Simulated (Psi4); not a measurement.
# CH3BF (SMILES C[B]F): UB3LYP/cc-pVTZ (sweep point 7)

What is the vertical doublet–quartet gap of CH3BF at UB3LYP/cc-pVTZ (sweep point 7)? The job is set up through a Python script.

The results are computed with Psi4 1.11.

4 further runs of the same task are left out: 4 set aside as unsound or not needed.

## 1. The molecule

CH3BF: 6 atoms, total charge 0, spin state doublet. As SMILES, `C[B]F`. The shape is that of a PBE0-D4/def2-TZVP optimisation.

Bond lengths: C1–B2 1.554 Å, B2–F3 1.311 Å, C1–H4 1.094 Å, C1–H5 1.095 Å, C1–H6 1.094 Å. Angles: C1–B2–F3 123.9°, B2–C1–H4 109.5°, B2–C1–H5 112.9°, B2–C1–H6 109.7°, H4–C1–H5 109.3°, H4–C1–H6 105.8°, H5–C1–H6 109.3°.

## 2. The energy at UB3LYP/cc-pVTZ (sweep point 7)

The input, run.py:

```python
import psi4

psi4.set_memory('1600 MB')
psi4.set_num_threads(1)
psi4.core.set_output_file('ch3bf.out', False)

mol = psi4.geometry("""
0 2
C     -0.303700     0.310500    -0.173700
B      0.287400    -1.067600     0.235500
F      1.486600    -1.228900     0.739300
H     -1.223500     0.495700     0.389500
H      0.393200     1.138600    -0.009600
H     -0.597900     0.287900    -1.227200
units angstrom
symmetry c1
""")

psi4.set_options(dict(reference='uks', puream=True, scf_type='pk', dft_radial_points=150, dft_spherical_points=974, maxiter=150))

E, wfn = psi4.energy('b3lyp/cc-pVTZ', return_wfn=True)
print(f'b3lyp/cc-pVTZ energy: {E:.10f} Eh')
```

Started as:

```sh
python run.py
```

ch3bf.out, cut to the lines that bear on the results:

```text
[...]
  Running in c1 symmetry.
[...]
  Nuclear repulsion =   57.584933907497522
[...]
  Multiplicity = 2
[...]
  Nalpha       = 12
  Nbeta        = 11
[...]
    Number of basis functions: 132
[...]
   @UKS iter   1:  -164.36825501059869   -3.31077e-01   6.10120e-03 ADIIS/DIIS
[...]
   @UKS iter   8:  -164.65861262819180   -5.41551e-08   6.00441e-07 DIIS
[...]
   @S^2 Observed:                7.514498654E-01
[...]
    Orbital Energies [Eh]
    ---------------------
    Alpha Occupied:
       1A    -24.710612     2A    -10.169397     3A     -6.819808
       4A     -1.235781     5A     -0.723484     6A     -0.565992
       7A     -0.486829     8A     -0.478811     9A     -0.428740
      10A     -0.415630    11A     -0.394476    12A     -0.198912
    Alpha Virtual:
      13A     -0.030789    14A      0.045444    15A      0.089755
      16A      0.094687    17A      0.106662    18A      0.159302
      19A      0.206992    20A      0.211862    21A      0.250866
      22A      0.252567    23A      0.277011    24A      0.350596
      25A      0.396683    26A      0.412340    27A      0.441036
[...]
  @UKS Final Energy:  -164.65861262819180
   => Energetics <=
    Nuclear Repulsion Energy =             57.5849339074975219
    One-Electron Energy =                -339.2622966477512136
    Two-Electron Energy =                 134.0539426391727602
    DFT Exchange-Correlation Energy =     -17.0351925271108833
    Empirical Dispersion Energy =           0.0000000000000000
    VV10 Nonlocal Energy =                  0.0000000000000000
    Total Energy =                       -164.6586126281918041
[...]
 Multipole Moments:
 ------------------------------------------------------------------------------------
     Multipole            Electronic (a.u.)      Nuclear  (a.u.)        Total (a.u.)
 ------------------------------------------------------------------------------------
 L = 1.  Multiply by 2.5417464519 to convert [e a0] to [Debye]
 Dipole X            :          3.3011998           -3.5504683           -0.2492686
 Dipole Y            :         -4.1225121            4.5778217            0.4553096
 Dipole Z            :          1.8387596           -1.9948182           -0.1560586
 Magnitude           :                                                    0.5420294
[...]
```

Standard output:

```text
b3lyp/cc-pVTZ energy: -164.6586126282 Eh
```

Run time: 39 s. Hardware: 1 thread of AMD EPYC 9R45 (Zen 5), shared host; peak memory 1 GiB.

## 3. The quartet at the same level

The input, calc.py:

```python
import psi4

psi4.set_memory(1600000000)
psi4.set_num_threads(1)
psi4.set_output_file('psi4.out', False)

mol = psi4.geometry("""
0 4
C     -0.303700     0.310500    -0.173700
B      0.287400    -1.067600     0.235500
F      1.486600    -1.228900     0.739300
H     -1.223500     0.495700     0.389500
H      0.393200     1.138600    -0.009600
H     -0.597900     0.287900    -1.227200
units angstrom
symmetry c1
""")

psi4.set_options({
    'reference': 'uks',
    'puream': True,
    'scf_type': 'pk',
    'dft_radial_points': 150,
    'dft_spherical_points': 974,
    'maxiter': 150,
})

E = psi4.energy("b3lyp/cc-pVTZ", molecule=mol)
print(f'b3lyp/cc-pVTZ energy: {E:.10f} Eh')
for k, v in sorted(psi4.core.scalar_variables().items()):
    print(f'{k:45s} {v:18.10f}')
```

Started as:

```sh
python calc.py
```

psi4.out, cut to the lines that bear on the results:

```text
[...]
  Running in c1 symmetry.
[...]
  Nuclear repulsion =   57.584933907497522
[...]
  Multiplicity = 4
[...]
  Nalpha       = 13
  Nbeta        = 10
[...]
    Number of basis functions: 132
[...]
   @UKS iter   1:  -164.03896296903068   -1.78519e-03   6.00298e-03 DIIS/ADIIS
[...]
   @UKS iter  11:  -164.38289083531410   -1.39675e-07   3.75050e-07 DIIS
[...]
   @S^2 Observed:                3.754679451E+00
[...]
    Orbital Energies [Eh]
    ---------------------
    Alpha Occupied:
       1A    -24.717758     2A    -10.263978     3A     -6.786168
       4A     -1.240736     5A     -0.797420     6A     -0.575242
       7A     -0.508553     8A     -0.495484     9A     -0.487919
      10A     -0.466201    11A     -0.458179    12A     -0.192335
      13A     -0.112031
    Alpha Virtual:
      14A      0.023006    15A      0.066265    16A      0.071457
      17A      0.104778    18A      0.162994    19A      0.185435
      20A      0.196685    21A      0.230383    22A      0.239961
      23A      0.256922    24A      0.334381    25A      0.369357
[...]
  @UKS Final Energy:  -164.38289083531410
   => Energetics <=
    Nuclear Repulsion Energy =             57.5849339074975219
    One-Electron Energy =                -338.5593767154805391
    Two-Electron Energy =                 133.6071195604883997
    DFT Exchange-Correlation Energy =     -17.0155675878195005
    Empirical Dispersion Energy =           0.0000000000000000
    VV10 Nonlocal Energy =                  0.0000000000000000
    Total Energy =                       -164.3828908353141003
[...]
 Multipole Moments:
 ------------------------------------------------------------------------------------
     Multipole            Electronic (a.u.)      Nuclear  (a.u.)        Total (a.u.)
 ------------------------------------------------------------------------------------
 L = 1.  Multiply by 2.5417464519 to convert [e a0] to [Debye]
 Dipole X            :          3.0678607           -3.5504683           -0.4826076
 Dipole Y            :         -3.3070475            4.5778217            1.2707741
 Dipole Z            :          1.6452997           -1.9948182           -0.3495185
 Magnitude           :                                                    1.4035455
[...]
```

The script printed:

```text
b3lyp/cc-pVTZ energy: -164.3828908353 Eh
CURRENT ENERGY                                   -164.3828908353
CURRENT REFERENCE ENERGY                         -164.3828908353
DD SOLVATION ENERGY                                 0.0000000000
DFT FUNCTIONAL TOTAL ENERGY                      -164.3828908353
DFT TOTAL ENERGY                                 -164.3828908353
DFT VV10 ENERGY                                     0.0000000000
DFT XC ENERGY                                     -17.0155675878
GRID ELECTRONS ALPHA                               13.0000000218
GRID ELECTRONS BETA                                10.0000000189
GRID ELECTRONS TOTAL                               23.0000000407
NUCLEAR REPULSION ENERGY                           57.5849339075
ONE-ELECTRON ENERGY                              -338.5593767155
PCM POLARIZATION ENERGY                             0.0000000000
PE ENERGY                                           0.0000000000
SCF ITERATION ENERGY                             -164.3828908353
SCF ITERATIONS                                     11.0000000000
SCF TOTAL ENERGY                                 -164.3828908353
TWO-ELECTRON ENERGY                               133.6071195605
XC GRID RADIAL POINTS                             150.0000000000
XC GRID SPHERICAL POINTS                          974.0000000000
XC GRID TOTAL POINTS                           836667.0000000000
```

Run time: 51 s. Hardware: 1 thread of AMD EPYC 9R45 (Zen 5), shared host; peak memory 1 GiB.

## 4. Summary of results

Level: UB3LYP/cc-pVTZ (sweep point 7).

| quantity | value |
| --- | --- |
| doublet: total energy | -164.65861 Eh |
| doublet: dipole moment | 1.38 D |
| doublet: HOMO energy (highest over α and β) | -5.41 eV |
| doublet: LUMO energy (lowest over α and β) | -1.56 eV |
| doublet: ⟨S²⟩ | 0.751 |
| quartet: total energy | -164.38289 Eh |
| quartet: dipole moment | 3.57 D |
| quartet: HOMO energy (highest over α and β) | -3.05 eV |
| quartet: ⟨S²⟩ | 3.755 |
| vertical energy of the quartet above the doublet | 7.503 eV |

What this shows: At this shape the quartet lies 7.50 eV (173 kcal/mol) above the doublet.
